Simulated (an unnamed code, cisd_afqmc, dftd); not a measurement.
Barrier from H2O (SMILES O) + O (triplet) to the saddle point below; geometries are wB97X-D3(BJ)/def2-SVP stationary points, and the saddle point found need not be the lowest.
```xyz
4

H      1.9344    -0.0145     0.3843
O      0.5754    -0.0370     0.0163
O     -0.9077     0.0829     0.0474
H      0.7248    -0.3522    -0.8939
```
Charge 0, spin multiplicity 3.

Wanted: barrier height (electronic, no zero-point energy), in kcal/mol. Open shells are spin-unrestricted; no spin-orbit coupling. Cores are frozen in correlated methods. Rows without X2C or -DK are non-relativistic. AFQMC is phaseless with a CISD trial state; ± is one standard error, without the phaseless bias. Outlying blocks are dropped, and bars are widened where a walk drifts. Over all cases where full CI ran beside it in this data, AFQMC minus full CI had a median of +0.1 mEh and passed +0.4 mEh in a tenth of the cases. CBS(X,Y): correlation extrapolated as X^-3, Hartree-Fock from the larger set. A bracket is a step between two methods taken in the basis named. Functionals run without relativity, which enters their misses. 'core' is core correlation in cc-pwCVTZ, 'X2C' scalar relativity in cc-pVTZ-DK, both at CCSD(T). The UHF reference of H2O2 (saddle point or complex, triplet) is spin-contaminated (<S^2> up to 0.20 over the pure value in the sets run).

```json
[
 {"level": "r2SCAN-D3(BJ)/def2-TZVPD", "program": "unnamed code + dftd3", "barrier height (kcal/mol)": "57.3"},
 {"level": "r2SCAN-D4/def2-TZVPD", "program": "unnamed code + dftd4", "barrier height (kcal/mol)": "57.3"},
 {"level": "B3LYP-D4/def2-TZVPD", "program": "unnamed code + dftd4", "barrier height (kcal/mol)": "63.3"},
 {"level": "PBE0-D4/def2-TZVPD", "program": "unnamed code + dftd4", "barrier height (kcal/mol)": "65.2"},
 {"level": "MP2/cc-pVTZ", "program": "unnamed code", "barrier height (kcal/mol)": "88.0"},
 {"level": "MP2/cc-pVQZ", "program": "unnamed code", "barrier height (kcal/mol)": "88.3"},
 {"level": "CCSD/cc-pVDZ", "program": "unnamed code", "barrier height (kcal/mol)": "80.0"},
 {"level": "CCSD/cc-pV5Z", "program": "unnamed code", "barrier height (kcal/mol)": "80.2"},
 {"level": "CCSD(T)/cc-pVDZ", "program": "unnamed code", "barrier height (kcal/mol)": "76.2"},
 {"level": "CCSD(T)/cc-pV5Z", "program": "unnamed code", "barrier height (kcal/mol)": "74.5"},
 {"level": "CCSD(T)/CBS(cc-pVTZ,cc-pVQZ)", "program": "unnamed code", "barrier height (kcal/mol)": "74.1"},
 {"level": "AFQMC/CISD/cc-pVDZ", "program": "cisd_afqmc", "barrier height (kcal/mol)": "75.7 ± 0.3"},
 {"level": "AFQMC/CISD/cc-pVTZ", "program": "cisd_afqmc", "barrier height (kcal/mol)": "74.5 ± 0.3"},
 {"level": "CCSD(T)/CBS(cc-pVTZ,cc-pVQZ) + [AFQMC/CISD - CCSD(T)]/cc-pVTZ + core + X2C", "program": "unnamed code + cisd_afqmc", "barrier height (kcal/mol)": "73.6 ± 0.3"}
]
```

The unnamed code is a quantum-chemistry and plane-wave program.
